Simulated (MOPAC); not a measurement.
# C3H3O (SMILES C#CC[O]) at PM3

What is the vertical ionisation energy of C3H3O at PM3? 

The results are computed with MOPAC 23.2.5.

14 further runs of the same task are left out: 1 that didn't finish, 13 set aside as unsound or not needed.

## (1) Starting point

C3H3O: 7 atoms, total charge 0, spin state doublet. SMILES: `C#CC[O]`. The shape was relaxed beforehand at PM3.

Bond lengths: C1–C2 1.191 Å, C2–C3 1.454 Å, C3–O4 1.330 Å, C1–H5 1.065 Å, C3–H6 1.113 Å, C3–H7 1.113 Å. Angles: C1–C2–C3 179.7°, C2–C3–O4 115.7°, C2–C1–H5 180.0°, C2–C3–H6 110.9°, C2–C3–H7 110.9°, O4–C3–H6 106.0°, O4–C3–H7 106.1°, H6–C3–H7 106.8°.

## (2) The harmonic vibrations at PM3

input.mop

```
UHF THERMO(298,398,100) FORCE PM3 AUX(PRECISION=6) THREADS=1
C3H3O

C -1.207909 1 0.829629 1 -0.882506 1
C -0.359621 1 0.253586 1 -0.277502 1
C 0.680544 1 -0.443922 1 0.460460 1
O 0.346649 1 -1.640792 1 0.933584 1
H -1.966934 1 1.344301 1 -1.423395 1
H 1.579054 1 -0.604951 1 -0.176566 1
H 1.011589 1 0.153375 1 1.339437 1
```

On the command line:

```console
$ mopac input.mop
```

input.out, cut to the lines that bear on the results:

```text
MOPAC v23.2.5
PM3 CALCULATION RESULTS
[...]
           Empirical Formula: C3 H3 O  =     7 atoms
      MOLECULAR POINT GROUP   :   Cs
[...]
 DIPOLE           X         Y         Z       TOTAL
 POINT-CHG.    -0.226     1.546    -0.093     1.565
 HYBRID        -0.360     0.240    -0.015     0.433
 SUM           -0.586     1.786    -0.108     1.883
          GRADIENT NORM =   0.05206
[...]
          ZERO POINT ENERGY      29.852 KCAL/MOL
[...]
 FREQUENCY           255.53         C 1 -- C 2         +25.5% (175.0%)      0.0%
[...]
 FREQUENCY           347.70         C 1 -- C 2         +33.0% (122.7%)      0.0%
[...]
 FREQUENCY          2317.91         C 1 -- C 2         +60.5% ( 97.7%)    100.0%
[...]
 FREQUENCY          2880.72         C 3 -- H 6         +49.1% ( 72.3%)     97.1%
[...]
 FREQUENCY          2947.74         C 3 -- H 6         +49.5% ( 69.2%)     97.9%
[...]
 FREQUENCY          3354.27         C 1 -- H 5         +93.8% ( 99.0%)    100.0%
[...]
   TEMP. (K)   PARTITION FUNCTION   H.O.F.    ENTHALPY  HEAT CAPACITY ENTROPY
                                   KCAL/MOL   CAL/MOLE    CAL/K/MOL  CAL/K/MOL
 298.00  VIB.     0.2023D+01                   860.6381     7.6665     4.2881
         ROT.     0.2866D+05                   888.2803     2.9808    23.3761
         INT.     0.5798D+05                  1748.9184    10.6473    27.6642
         TRA.     0.3949D+27                  1480.4672     4.9680    37.9368
         TOT.                       44.299    3229.3856    15.6154    65.6009
 298.00  VIB.     0.2023D+01                   860.6381     7.6665     4.2881
         ROT.     0.2866D+05                   888.2803     2.9808    23.3761
[...]
           FORCE CONSTANT IN CARTESIAN COORDINATES (Millidynes/A)
    ATOM   CHEMICAL       X               Y               Z
   NUMBER   SYMBOL  FORCE CONSTANT  FORCE CONSTANT  FORCE CONSTANT
      1       C       23.843173        1.340342        1.319218
      2       C       24.564594        1.968843        1.606031
      3       C        9.821562        8.483257        6.324170
      4       O        2.438333        6.632520        0.236935
      5       H        6.021328        0.333858        0.329933
      6       H        1.043016        1.255138        3.479908
      7       H        1.042303        1.659591        3.076167
[...]
 * JOB ENDED NORMALLY *
[...]
```

Wall time 0.32 s (1 thread of Arm Neoverse V2, shared host).

## (3) The singlet cation: a single-point energy at PM3

mol.mop

```
charge=1 disp 1scf singlet pm3 aux(precision=9) threads=1
C3H3O

C     -1.207909 1     0.829629 1    -0.882506 1
C     -0.359621 1     0.253586 1    -0.277502 1
C      0.680544 1    -0.443922 1     0.460460 1
O      0.346649 1    -1.640792 1     0.933584 1
H     -1.966934 1     1.344301 1    -1.423395 1
H      1.579054 1    -0.604951 1    -0.176566 1
H      1.011589 1     0.153375 1     1.339437 1
```

On the command line:

```console
$ mopac mol.mop
```

mol.out, cut to the lines that bear on the results:

```text
MOPAC v23.2.5
PM3 CALCULATION RESULTS
[...]
           Empirical Formula: C3 H3 O  =     7 atoms
      MOLECULAR POINT GROUP   :   Cs
[...]
     SCF FIELD WAS ACHIEVED
[...]
                              SUM =        300.23051 KCAL/MOL = FINAL HEAT OF FORMATION
          TOTAL ENERGY            =       -680.82496 EV
          ELECTRONIC ENERGY       =      -1818.62066 EV
          CORE-CORE REPULSION     =       1137.79570 EV
          COSMO AREA              =         95.60 SQUARE ANGSTROMS
          COSMO VOLUME            =         76.89 CUBIC ANGSTROMS
          IONIZATION POTENTIAL    =         17.153731 EV
          HOMO LUMO ENERGIES (EV) =        -17.154-10.170
          NO. OF FILLED LEVELS    =         10
          MOLECULAR WEIGHT        =         55.0561         POINT GROUP:  Cs
[...]
                             CARTESIAN COORDINATES
   1    C       -1.207909000     0.829629000    -0.882506000
   2    C       -0.359621000     0.253586000    -0.277502000
   3    C        0.680544000    -0.443922000     0.460460000
   4    O        0.346649000    -1.640792000     0.933584000
   5    H       -1.966934000     1.344301000    -1.423395000
   6    H        1.579054000    -0.604951000    -0.176566000
   7    H        1.011589000     0.153375000     1.339437000
           Empirical Formula: C3 H3 O  =     7 atoms
      MOLECULAR POINT GROUP   :   Cs
[...]
              NET ATOMIC CHARGES AND DIPOLE CONTRIBUTIONS
  ATOM NO.   TYPE          CHARGE      No. of ELECS.   s-Pop       p-Pop
    1          C           0.226414        3.7736     1.21353     2.56006
    2          C          -0.416857        4.4169     1.21634     3.20051
    3          C           0.240565        3.7594     1.11758     2.64186
    4          O           0.151803        5.8482     1.90560     3.94259
    5          H           0.218914        0.7811     0.78109
    6          H           0.289763        0.7102     0.71024
    7          H           0.289398        0.7106     0.71060
 DIPOLE           X         Y         Z       TOTAL
 POINT-CHG.     2.372     1.012     0.381     2.607
 HYBRID         0.036     0.179    -0.076     0.198
 SUM            2.408     1.191     0.304     2.704
[...]
 * JOB ENDED NORMALLY *
[...]
```

Wall time 0.02 s (1 thread of Arm Neoverse V2, shared host).

## (4) Results

At PM3:

```
                                          quantity           value
                     run 2, PM3: heat of formation   44.3 kcal/mol
            run 2, PM3: lowest harmonic wavenumber        256 cm⁻¹
           run 2, PM3: highest harmonic wavenumber       3354 cm⁻¹
                     run 2, PM3: zero-point energy    124.9 kJ/mol
                      singlet cation: total energy    -25.01986 Eh
                       singlet cation: HOMO energy       -17.15 eV
                       singlet cation: LUMO energy       -10.17 eV
                     singlet cation: HOMO–LUMO gap         6.98 eV
                 singlet cation: heat of formation  300.2 kcal/mol
vertical ionisation energy (to the singlet cation)       11.098 eV
```

In words: Removing an electron at fixed nuclei costs 11.10 eV (256 kcal/mol). Only the singlet of the ionised species was computed; a triplet could lie lower. All 15 modes (run 2, PM3) are real, so the shape is a minimum at this level.
